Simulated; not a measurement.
**How the surface energy of the (100) face (lowest termination tried) of rutile TiO₂ moves with the method**

No measured value is used here.

```json
[
 {"level (code)": "PBE", "value (J/m²)": "0.58"},
 {"level (code)": "PBEsol", "value (J/m²)": "…"},
 {"level (code)": "r²SCAN", "value (J/m²)": "0.92"}
]
```

**Question.** What belongs in the gaps?

**Answer.** 
- PBEsol, value (J/m²): 0.81

Computed faces are unreconstructed. Each level is taken at its own relaxed cell. The program's density-functional and Hartree–Fock values are scalar-relativistic unless marked +SOC, with PAW data made under PBE.
